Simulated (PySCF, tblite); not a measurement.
# C₃H₄O₂, a complex of two parts: NMR shifts, interaction energy, infrared bands, spin-spin couplings and core binding energies, part 2 of 3

tblite 0.8.0 and PySCF 2.14.0. Atoms count from 0, parts from 1. Earlier steps stand in the parts before.

## 5. Counterpoise and decomposition: wB97M-D3(BJ)/def2-TZVPD

Job settings and geometry (Å):

```
{"job": {"kind": "inter", "xc": "wB97M-D3(BJ)", "basis": "def2-TZVPD", "pairs": false}, "charge": 0, "multiplicity": 1, "parts": [{"atoms": "0-3", "charge": 0, "multiplicity": 1}, {"atoms": "4-8", "charge": 0, "multiplicity": 1}]}
C      0.494420    -0.312236     0.061231
C     -0.612689     0.150067     0.220607
H      1.471993    -0.728915    -0.097734
H     -1.582689     0.580223     0.403228
O      0.248723     1.227418     3.059828
C     -0.909379     1.818995     3.314379
O     -1.858946     1.842347     2.578020
H      0.210623     0.811562     2.174935
H     -0.887123     2.297869     4.312338
```

Level: wB97M-D3(BJ)/def2-TZVPD interaction energy, counterpoise and uncorrected, gas phase.

Output:

```text
part 1, own basis, geometry of the cluster
coarse grid: 15304 points
cycle   1  E = -77.3669446788  dE =  8.709e-02  |g| = 2.288e-01  |ddm| = 3.829e+00
cycle   2  E = -77.3785937693  dE = -1.165e-02  |g| = 1.086e-01  |ddm| = 8.590e-01
cycle   3  E = -77.3814228704  dE = -2.829e-03  |g| = 1.657e-02  |ddm| = 1.475e-01
cycle   4  E = -77.3815066629  dE = -8.379e-05  |g| = 2.342e-03  |ddm| = 2.873e-01
cycle   5  E = -77.3815089670  dE = -2.304e-06  |g| = 7.764e-04  |ddm| = 2.064e-02
final grid: 33160 points
cycle   6  E = -77.3815290230  dE =  5.065e-08  |g| = 9.979e-04  |ddm| = 1.143e-02
cycle   7  E = -77.3815288387  dE =  1.843e-07  |g| = 1.340e-03  |ddm| = 3.278e-03
cycle   8  E = -77.3815292588  dE = -4.200e-07  |g| = 1.543e-05  |ddm| = 1.103e-03
cycle   9  E = -77.3815292590  dE = -2.109e-10  |g| = 3.057e-06  |ddm| = 5.486e-04
converged SCF energy = -77.3815292590

part 2, own basis, geometry of the cluster
coarse grid: 20488 points
cycle   1  E = -189.7273615159  dE =  5.366e-01  |g| = 9.115e-01  |ddm| = 1.662e+00
cycle   2  E = -189.6448807338  dE =  8.248e-02  |g| = 1.210e+00  |ddm| = 1.049e+00
cycle   3  E = -189.8851953160  dE = -2.403e-01  |g| = 1.266e-01  |ddm| = 5.548e-01
cycle   4  E = -189.8874346065  dE = -2.239e-03  |g| = 5.641e-02  |ddm| = 7.521e-02
cycle   5  E = -189.8879785532  dE = -5.439e-04  |g| = 8.073e-03  |ddm| = 3.031e-02
cycle   6  E = -189.8880002452  dE = -2.169e-05  |g| = 1.988e-03  |ddm| = 8.131e-03
cycle   7  E = -189.8880027793  dE = -2.534e-06  |g| = 4.652e-04  |ddm| = 3.591e-03
final grid: 44368 points
cycle   8  E = -189.8879908243  dE = -1.725e-07  |g| = 2.978e-04  |ddm| = 1.849e-03
cycle   9  E = -189.8879908493  dE = -2.500e-08  |g| = 3.562e-04  |ddm| = 4.369e-04
cycle  10  E = -189.8879908705  dE = -2.116e-08  |g| = 6.383e-05  |ddm| = 1.727e-04
cycle  11  E = -189.8879908746  dE = -4.163e-09  |g| = 4.540e-05  |ddm| = 1.457e-04
cycle  12  E = -189.8879908753  dE = -6.306e-10  |g| = 8.546e-06  |ddm| = 5.809e-05
converged SCF energy = -189.8879908753

part 1, own basis, relaxed alone
coarse grid: 15304 points
cycle   1  E = -77.3670540638  dE =  9.290e-02  |g| = 2.304e-01  |ddm| = 4.135e+00
cycle   2  E = -77.3787789258  dE = -1.172e-02  |g| = 1.098e-01  |ddm| = 9.647e-01
cycle   3  E = -77.3816653475  dE = -2.886e-03  |g| = 1.648e-02  |ddm| = 1.634e-01
cycle   4  E = -77.3817484622  dE = -8.311e-05  |g| = 2.266e-03  |ddm| = 3.068e-01
cycle   5  E = -77.3817507999  dE = -2.338e-06  |g| = 2.364e-04  |ddm| = 1.964e-02
final grid: 33160 points
cycle   6  E = -77.3817673484  dE = -4.875e-08  |g| = 7.684e-05  |ddm| = 9.017e-03
cycle   7  E = -77.3817673522  dE = -3.835e-09  |g| = 2.856e-05  |ddm| = 2.450e-03
cycle   8  E = -77.3817673525  dE = -3.049e-10  |g| = 2.670e-05  |ddm| = 5.373e-04
converged SCF energy = -77.3817673525

part 2, own basis, relaxed alone
coarse grid: 20488 points
cycle   1  E = -189.7280911358  dE =  5.408e-01  |g| = 9.116e-01  |ddm| = 1.661e+00
cycle   2  E = -189.6489261518  dE =  7.916e-02  |g| = 1.203e+00  |ddm| = 1.043e+00
cycle   3  E = -189.8856393020  dE = -2.367e-01  |g| = 1.237e-01  |ddm| = 5.485e-01
cycle   4  E = -189.8877628175  dE = -2.124e-03  |g| = 5.636e-02  |ddm| = 7.418e-02
cycle   5  E = -189.8883049017  dE = -5.421e-04  |g| = 8.010e-03  |ddm| = 3.015e-02
cycle   6  E = -189.8883262956  dE = -2.139e-05  |g| = 1.962e-03  |ddm| = 8.037e-03
cycle   7  E = -189.8883287605  dE = -2.465e-06  |g| = 4.619e-04  |ddm| = 3.526e-03
final grid: 44368 points
cycle   8  E = -189.8883129754  dE = -1.641e-07  |g| = 2.810e-04  |ddm| = 2.244e-03
cycle   9  E = -189.8883129997  dE = -2.425e-08  |g| = 3.284e-04  |ddm| = 4.199e-04
cycle  10  E = -189.8883130177  dE = -1.810e-08  |g| = 6.153e-05  |ddm| = 1.597e-04
cycle  11  E = -189.8883130216  dE = -3.832e-09  |g| = 4.459e-05  |ddm| = 1.302e-04
cycle  12  E = -189.8883130222  dE = -5.838e-10  |g| = 8.450e-06  |ddm| = 5.367e-05
converged SCF energy = -189.8883130222

cluster
final grid: 77528 points
cycle   1  E = -267.2752285229  dE = -5.990e-03  |g| = 2.991e-02  |ddm| = 1.282e+00
cycle   2  E = -267.2756857217  dE = -4.572e-04  |g| = 1.666e-02  |ddm| = 2.722e-01
cycle   3  E = -267.2757520680  dE = -6.635e-05  |g| = 1.024e-02  |ddm| = 5.031e-02
cycle   4  E = -267.2757818137  dE = -2.975e-05  |g| = 2.567e-03  |ddm| = 3.265e-02
cycle   5  E = -267.2757842356  dE = -2.422e-06  |g| = 9.999e-04  |ddm| = 1.127e-02
cycle   6  E = -267.2757844607  dE = -2.251e-07  |g| = 2.988e-04  |ddm| = 1.947e-03
cycle   7  E = -267.2757844948  dE = -3.409e-08  |g| = 1.267e-04  |ddm| = 1.152e-03
cycle   8  E = -267.2757844990  dE = -4.251e-09  |g| = 4.697e-05  |ddm| = 3.577e-04
cycle   9  E = -267.2757844997  dE = -6.595e-10  |g| = 1.626e-05  |ddm| = 7.430e-05
converged SCF energy = -267.2757844997

part 1 in the basis of the cluster
final grid: 77528 points
cycle   1  E = -77.3816098062  dE = -8.118e-05  |g| = 1.915e-03  |ddm| = 3.435e-01
cycle   2  E = -77.3816137103  dE = -3.904e-06  |g| = 4.601e-04  |ddm| = 4.913e-02
cycle   3  E = -77.3816139789  dE = -2.687e-07  |g| = 1.089e-04  |ddm| = 1.149e-02
cycle   4  E = -77.3816139829  dE = -3.938e-09  |g| = 2.151e-05  |ddm| = 1.186e-03
cycle   5  E = -77.3816139832  dE = -3.621e-10  |g| = 4.533e-06  |ddm| = 5.232e-04
converged SCF energy = -77.3816139832

part 2 in the basis of the cluster
final grid: 77528 points
cycle   1  E = -189.8880420127  dE = -5.319e-05  |g| = 1.103e-03  |ddm| = 6.896e-01
cycle   2  E = -189.8880424887  dE = -4.760e-07  |g| = 1.401e-04  |ddm| = 7.246e-02
cycle   3  E = -189.8880424995  dE = -1.087e-08  |g| = 5.255e-05  |ddm| = 7.953e-03
cycle   4  E = -189.8880425000  dE = -4.090e-10  |g| = 2.659e-05  |ddm| = 3.719e-04
converged SCF energy = -189.8880425000

Interaction energy (kcal/mol)
  counterpoise       -5.422
  uncorrected        -5.509
  dispersion part    -1.576
  deformation         0.356
  binding            -5.066

Decomposition of the uncorrected value (kcal/mol)
  electrostatic      -8.468
  Pauli               8.643
  orbital            -4.108
  dispersion         -1.576

Charge of each part in the cluster: 0.018 -0.018
```

It took 61 s on 1 thread of Arm Neoverse V1, shared host; peak memory 0.65 GiB.

Contacts at this geometry (a selection, picked against the atoms' radii; other short pairs can be missing):

| atoms | distance (Å) | kind (by distance and angle) | angle (°) |
| --- | --- | --- | --- |
| C1···H7 | 2.22 | inside the van der Waals sum | – |

The decomposition goes in steps from the parts' own densities: electrostatics between them unchanged, then the rise on making their orbitals orthogonal (called Pauli here; it holds the exchange-correlation between the parts too, so it can be small or negative at long range), then orbital relaxation, then the dispersion term. Charges of the parts share the cluster's density out in proportion to the parts' own densities.

The SCF energies in the log hold no dispersion term; the tabulated energies do.

The parts:

| part | SMILES | deformation (kcal/mol) | HOMO alone (eV) | charge in the cluster (e) |
| --- | --- | --- | --- | --- |
| 1 | C#C | 0.15 | -10.79 | 0.018 |
| 2 | O=CO | 0.21 | -11.12 | -0.018 |

## 6. Interaction energy: PBE0-D3(BJ)/def2-TZVPD

Job settings and geometry (Å):

```
{"job": {"kind": "inter", "xc": "PBE0", "basis": "def2-TZVPD", "disp": "d3bj"}, "charge": 0, "multiplicity": 1, "parts": [{"atoms": "0-3", "charge": 0, "multiplicity": 1}, {"atoms": "4-8", "charge": 0, "multiplicity": 1}]}
C      0.494420    -0.312236     0.061231
C     -0.612689     0.150067     0.220607
H      1.471993    -0.728915    -0.097734
H     -1.582689     0.580223     0.403228
O      0.248723     1.227418     3.059828
C     -0.909379     1.818995     3.314379
O     -1.858946     1.842347     2.578020
H      0.210623     0.811562     2.174935
H     -0.887123     2.297869     4.312338
```

With the program's defaults for keys left out, this is: PBE0-D3(BJ)/def2-TZVPD interaction energy, counterpoise and uncorrected, gas phase.

Output:

```text
part 1, own basis, geometry of the cluster
coarse grid: 3416 points
cycle   1  E = -77.2344311707  dE =  9.355e-02  |g| = 3.117e-01  |ddm| = 2.096e+00
cycle   2  E = -77.2384747720  dE = -4.044e-03  |g| = 2.793e-01  |ddm| = 7.273e-01
cycle   3  E = -77.2594014629  dE = -2.093e-02  |g| = 1.430e-02  |ddm| = 3.088e-01
cycle   4  E = -77.2594523202  dE = -5.086e-05  |g| = 2.947e-03  |ddm| = 1.079e-01
cycle   5  E = -77.2594504391  dE =  1.881e-06  |g| = 3.942e-03  |ddm| = 4.463e-03
cycle   6  E = -77.2594543637  dE = -3.925e-06  |g| = 8.043e-05  |ddm| = 2.255e-03
final grid: 33160 points
cycle   7  E = -77.2559317146  dE = -1.408e-05  |g| = 3.124e-03  |ddm| = 1.246e-01
cycle   8  E = -77.2559322262  dE = -5.115e-07  |g| = 2.737e-03  |ddm| = 7.415e-03
cycle   9  E = -77.2559342092  dE = -1.983e-06  |g| = 2.538e-04  |ddm| = 4.984e-03
cycle  10  E = -77.2559342027  dE =  6.465e-09  |g| = 2.947e-04  |ddm| = 7.048e-04
cycle  11  E = -77.2559342247  dE = -2.203e-08  |g| = 1.156e-05  |ddm| = 2.053e-04
cycle  12  E = -77.2559342248  dE = -2.922e-11  |g| = 5.897e-07  |ddm| = 5.210e-05
converged SCF energy = -77.2559342248

part 2, own basis, geometry of the cluster
coarse grid: 4504 points
cycle   1  E = -189.5036157044  dE =  5.239e-01  |g| = 8.769e-01  |ddm| = 1.634e+00
cycle   2  E = -189.1516895560  dE =  3.519e-01  |g| = 1.632e+00  |ddm| = 1.268e+00
cycle   3  E = -189.6303643347  dE = -4.787e-01  |g| = 2.745e-01  |ddm| = 8.827e-01
cycle   4  E = -189.6430774371  dE = -1.271e-02  |g| = 7.618e-02  |ddm| = 1.650e-01
cycle   5  E = -189.6440256447  dE = -9.482e-04  |g| = 1.243e-02  |ddm| = 3.888e-02
cycle   6  E = -189.6440566084  dE = -3.096e-05  |g| = 3.278e-03  |ddm| = 8.340e-03
cycle   7  E = -189.6440587117  dE = -2.103e-06  |g| = 7.080e-04  |ddm| = 2.164e-03
final grid: 44368 points
cycle   8  E = -189.6414379003  dE = -1.766e-05  |g| = 9.024e-03  |ddm| = 4.443e-02
cycle   9  E = -189.6414087629  dE =  2.914e-05  |g| = 1.568e-02  |ddm| = 1.029e-02
cycle  10  E = -189.6414505278  dE = -4.176e-05  |g| = 1.961e-03  |ddm| = 7.157e-03
cycle  11  E = -189.6414512014  dE = -6.736e-07  |g| = 2.881e-04  |ddm| = 1.000e-03
cycle  12  E = -189.6414512147  dE = -1.327e-08  |g| = 5.414e-05  |ddm| = 1.466e-04
cycle  13  E = -189.6414512153  dE = -6.071e-10  |g| = 1.102e-05  |ddm| = 3.933e-05
converged SCF energy = -189.6414512153

part 1, own basis, relaxed alone
coarse grid: 3416 points
cycle   1  E = -77.2343657468  dE =  9.838e-02  |g| = 3.139e-01  |ddm| = 2.080e+00
cycle   2  E = -77.2384470722  dE = -4.081e-03  |g| = 2.813e-01  |ddm| = 8.099e-01
cycle   3  E = -77.2596304615  dE = -2.118e-02  |g| = 1.420e-02  |ddm| = 3.388e-01
cycle   4  E = -77.2596820032  dE = -5.154e-05  |g| = 1.741e-03  |ddm| = 1.155e-01
cycle   5  E = -77.2596826150  dE = -6.118e-07  |g| = 9.151e-05  |ddm| = 2.867e-03
final grid: 33160 points
cycle   6  E = -77.2561391141  dE = -1.416e-05  |g| = 3.153e-03  |ddm| = 1.510e-01
cycle   7  E = -77.2561396385  dE = -5.243e-07  |g| = 2.766e-03  |ddm| = 9.631e-03
cycle   8  E = -77.2561416624  dE = -2.024e-06  |g| = 2.388e-04  |ddm| = 5.628e-03
cycle   9  E = -77.2561416561  dE =  6.262e-09  |g| = 2.806e-04  |ddm| = 7.933e-04
cycle  10  E = -77.2561416761  dE = -1.995e-08  |g| = 1.186e-05  |ddm| = 1.939e-04
cycle  11  E = -77.2561416761  dE = -3.055e-11  |g| = 5.885e-07  |ddm| = 6.465e-05
converged SCF energy = -77.2561416761

part 2, own basis, relaxed alone
coarse grid: 4504 points
cycle   1  E = -189.5043232138  dE =  5.270e-01  |g| = 8.772e-01  |ddm| = 1.634e+00
cycle   2  E = -189.1630614116  dE =  3.413e-01  |g| = 1.618e+00  |ddm| = 1.251e+00
cycle   3  E = -189.6312713966  dE = -4.682e-01  |g| = 2.678e-01  |ddm| = 8.640e-01
cycle   4  E = -189.6433286597  dE = -1.206e-02  |g| = 7.596e-02  |ddm| = 1.621e-01
cycle   5  E = -189.6442738380  dE = -9.452e-04  |g| = 1.233e-02  |ddm| = 3.868e-02
cycle   6  E = -189.6443043597  dE = -3.052e-05  |g| = 3.218e-03  |ddm| = 8.279e-03
cycle   7  E = -189.6443063813  dE = -2.022e-06  |g| = 6.886e-04  |ddm| = 2.111e-03
final grid: 44368 points
cycle   8  E = -189.6417148424  dE = -1.687e-05  |g| = 8.949e-03  |ddm| = 4.724e-02
cycle   9  E = -189.6416846734  dE =  3.017e-05  |g| = 1.582e-02  |ddm| = 1.034e-02
cycle  10  E = -189.6417273894  dE = -4.272e-05  |g| = 1.895e-03  |ddm| = 7.231e-03
cycle  11  E = -189.6417280192  dE = -6.298e-07  |g| = 2.866e-04  |ddm| = 9.688e-04
cycle  12  E = -189.6417280322  dE = -1.302e-08  |g| = 5.831e-05  |ddm| = 1.490e-04
cycle  13  E = -189.6417280329  dE = -7.075e-10  |g| = 1.145e-05  |ddm| = 4.187e-05
converged SCF energy = -189.6417280329

cluster
final grid: 77528 points
cycle   1  E = -266.9045054219  dE = -6.804e-03  |g| = 3.365e-02  |ddm| = 1.259e+00
cycle   2  E = -266.9045031104  dE =  2.312e-06  |g| = 3.914e-02  |ddm| = 1.470e-01
cycle   3  E = -266.9047941689  dE = -2.911e-04  |g| = 1.606e-02  |ddm| = 4.046e-02
cycle   4  E = -266.9048536248  dE = -5.946e-05  |g| = 2.186e-03  |ddm| = 1.719e-02
cycle   5  E = -266.9048541777  dE = -5.529e-07  |g| = 1.796e-03  |ddm| = 5.229e-03
cycle   6  E = -266.9048547930  dE = -6.154e-07  |g| = 5.258e-04  |ddm| = 1.860e-03
cycle   7  E = -266.9048548405  dE = -4.749e-08  |g| = 1.500e-04  |ddm| = 6.359e-04
cycle   8  E = -266.9048548447  dE = -4.167e-09  |g| = 3.153e-05  |ddm| = 1.896e-04
cycle   9  E = -266.9048548449  dE = -1.945e-10  |g| = 7.928e-06  |ddm| = 4.458e-05
converged SCF energy = -266.9048548449

part 1 in the basis of the cluster
final grid: 77528 points
cycle   1  E = -77.2560010565  dE = -6.731e-05  |g| = 6.711e-04  |ddm| = 3.585e-01
cycle   2  E = -77.2560014203  dE = -3.639e-07  |g| = 2.824e-04  |ddm| = 1.504e-02
cycle   3  E = -77.2560014380  dE = -1.770e-08  |g| = 1.585e-04  |ddm| = 1.300e-03
cycle   4  E = -77.2560014438  dE = -5.710e-09  |g| = 6.552e-05  |ddm| = 2.893e-04
cycle   5  E = -77.2560014448  dE = -1.085e-09  |g| = 2.915e-06  |ddm| = 4.112e-05
cycle   6  E = -77.2560014448  dE = -3.212e-12  |g| = 3.177e-07  |ddm| = 1.664e-05
converged SCF energy = -77.2560014448

part 2 in the basis of the cluster
final grid: 77528 points
cycle   1  E = -189.6415037254  dE = -5.440e-05  |g| = 3.837e-04  |ddm| = 6.120e-01
cycle   2  E = -189.6415037730  dE = -4.755e-08  |g| = 4.723e-05  |ddm| = 1.989e-02
cycle   3  E = -189.6415037729  dE =  5.252e-11  |g| = 5.561e-05  |ddm| = 7.015e-04
cycle   4  E = -189.6415037734  dE = -5.241e-10  |g| = 1.329e-05  |ddm| = 3.587e-05
converged SCF energy = -189.6415037734

Interaction energy (kcal/mol)
  counterpoise       -5.724
  uncorrected        -5.801
  dispersion part    -1.113
  deformation         0.305
  binding            -5.420

Decomposition of the uncorrected value (kcal/mol)
  electrostatic      -8.261
  Pauli               8.061
  orbital            -4.489
  dispersion         -1.113

Charge of each part in the cluster: 0.020 -0.020
```

It took 27 s on 1 thread of Arm Neoverse V1, shared host; peak memory 0.65 GiB.

In short: -5.72 kcal/mol with counterpoise, basis-set superposition error 0.08.

## 7. Infrared spectrum: PBE0-D3(BJ)/def2-SVPD

Job settings and geometry (Å):

```
{"job": {"kind": "irdft", "xc": "PBE0", "basis": "def2-SVPD", "disp": "d3bj", "grid": 2}, "charge": 0, "multiplicity": 1, "parts": [{"atoms": "0-3", "charge": 0, "multiplicity": 1}, {"atoms": "4-8", "charge": 0, "multiplicity": 1}]}
C      0.494420    -0.312236     0.061231
C     -0.612689     0.150067     0.220607
H      1.471993    -0.728915    -0.097734
H     -1.582689     0.580223     0.403228
O      0.248723     1.227418     3.059828
C     -0.909379     1.818995     3.314379
O     -1.858946     1.842347     2.578020
H      0.210623     0.811562     2.174935
H     -0.887123     2.297869     4.312338
```

Method: PBE0-D3(BJ)/def2-SVPD harmonic vibrations by differences of gradients, gas phase.

Output:

```text
coarse grid: 7912 points
cycle   1  E = -266.4227815795  dE =  5.942e-01  |g| = 8.539e-01  |ddm| = 5.662e+00
cycle   2  E = -266.1300982397  dE =  2.927e-01  |g| = 1.507e+00  |ddm| = 1.998e+00
cycle   3  E = -266.5532499042  dE = -4.232e-01  |g| = 2.631e-01  |ddm| = 1.302e+00
cycle   4  E = -266.5659599643  dE = -1.271e-02  |g| = 7.799e-02  |ddm| = 2.437e-01
cycle   5  E = -266.5670072448  dE = -1.047e-03  |g| = 2.066e-02  |ddm| = 7.047e-02
cycle   6  E = -266.5670919594  dE = -8.471e-05  |g| = 9.482e-03  |ddm| = 3.016e-02
cycle   7  E = -266.5671133106  dE = -2.135e-05  |g| = 2.694e-03  |ddm| = 1.114e-02
cycle   8  E = -266.5671150810  dE = -1.770e-06  |g| = 3.610e-04  |ddm| = 3.384e-03
final grid: 77528 points
cycle   9  E = -266.6167770945  dE = -1.546e-05  |g| = 9.324e-03  |ddm| = 7.820e-02
cycle  10  E = -266.6167510507  dE =  2.604e-05  |g| = 1.514e-02  |ddm| = 1.955e-02
cycle  11  E = -266.6167931195  dE = -4.207e-05  |g| = 1.986e-03  |ddm| = 1.158e-02
cycle  12  E = -266.6167939181  dE = -7.986e-07  |g| = 3.558e-04  |ddm| = 1.877e-03
cycle  13  E = -266.6167939422  dE = -2.414e-08  |g| = 9.137e-05  |ddm| = 4.914e-04
cycle  14  E = -266.6167939436  dE = -1.367e-09  |g| = 5.735e-05  |ddm| = 1.844e-04
cycle  15  E = -266.6167939444  dE = -8.283e-10  |g| = 1.133e-05  |ddm| = 6.050e-05
converged SCF energy = -266.6167939444

mode    cm-1     km/mol
  1      76.5      0.14
  2      92.2      4.09
  3     115.2      4.72
  4     142.3      3.78
  5     155.2      5.21
  6     664.1     20.24
  7     684.3     11.62
  8     688.4      7.27
  9     772.8    127.24
 10     778.2      7.33
 11     808.0    163.67
 12    1074.5      1.50
 13    1204.4    184.55
 14    1346.7     43.51
 15    1408.5      4.16
 16    1856.4    336.15
 17    2069.3      1.48
 18    3066.0     64.34
 19    3396.6    137.81
 20    3506.2      0.69
 21    3603.1    569.96
```

Wall time 7.9 min (1 thread of Arm Neoverse V1, shared host); peak memory 0.6 GiB.

The strongest bands and the atoms that carry them:

| cm⁻¹ | km/mol | atoms |
| --- | --- | --- |
| 773 | 127.2 | H3 48 %, H2 42 % |
| 808 | 163.7 | H7 37 %, H3 36 %, H2 14 % |
| 1204 | 184.6 | O4 44 %, H7 24 %, C5 15 %, H8 11 % |
| 1856 | 336.1 | C5 60 %, O6 35 % |
| 3397 | 137.8 | H3 55 %, H2 37 % |
| 3603 | 570.0 | H7 94 % |

Strongest bands of the parts alone (cm⁻¹, km/mol): part 1: 765 (90), 765 (90), 3418 (101); part 2: 696 (143), 1165 (237), 1876 (397).

On forming the cluster at 298.15 K and 1 atm (harmonic, kcal/mol): zero-point energy +0.86, all enthalpy terms beyond the electronic energy +0.95, −TΔS +7.57.

(Part 2 of 3 ends here.)
